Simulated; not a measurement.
Input for the program: R-wB97M-V/def2-TZVPPD on CH6Si (SMILES C[SiH3]) with ghost functions. Files ending in .json are basis or fitting sets from the Basis Set Exchange.

Input:
```yaml
crystal:
  periodic: [false, false, false]
  atoms:
    - {symbol: C, position_ang: [0.86254922, -0.20799046, 4.69388083]}
    - {symbol: Si, position_ang: [-0.80826403, 0.11003255, 3.90468832]}
    - {symbol: H, position_ang: [1.64090468, -0.28096149, 3.93310585]}
    - {symbol: H, position_ang: [0.85256855, -1.14032524, 5.26140621]}
    - {symbol: H, position_ang: [1.12912042, 0.60025416, 5.37734154]}
    - {symbol: H, position_ang: [-0.79315160, 1.37732419, 3.13397326]}
    - {symbol: H, position_ang: [-1.86567085, 0.20998596, 4.94063946]}
    - {symbol: H, position_ang: [-1.17018300, -0.99013059, 2.97790949]}
basis:
  gaussian:
    orbitals: def2-TZVPPD.json
    ghost_atoms:
      - {symbol: N, position_ang: [1.20011498, -0.04338340, 0.93901748]}
      - {symbol: N, position_ang: [0.82041372, 0.05478646, -0.07873401]}
hamiltonian:
  xc: {name: wB97M-V}
scf: {lower_state_search: off}
```

It printed:

```
Functional definition: wB97M-V
[...]
these checks for a lower state are left out or cut short: stability, starts, cluster_reference, orbital_swaps, neighbouring_geometries, increment
integrals: 0.24 GiB planned
1192 factors; their error is unknown
integrals: 0.27 GiB planned
345 factors; integrals over basis functions are off by at most 3.7e-5 eV
mean field: 1.77 GiB planned
mean field evaluation 1: about -9008.8665 eV, gradient 3.5e1 eV
mean field evaluation 2: about -9009.9412 eV, gradient 2.6e1 eV
mean field evaluation 4: about -9011.5254 eV, gradient 2.5e-1 eV
mean field evaluation 8: about -9011.5260 eV, gradient 4.3e-2 eV
mean field evaluation 16: about -9011.5260 eV, gradient 1.7e-6 eV
mean field -9011.52596084 eV, -331.1674708291 hartree, gradient 1.7e-6 eV, S^2 0.000000; 0 other end points of the search recorded, 0 dependent functions left out
reference -9011.52601515 eV, -331.1674728252 hartree; 13, 13 occupied and 248, 248 virtual orbitals, 1192 factors
Total energy: -9011.52601515 eV, -331.1674728252 hartree
Checks for a lower state left out: stability, starts, cluster_reference, orbital_swaps, neighbouring_geometries, increment
```

The run converged.

Cost: roughly 14 core-seconds.
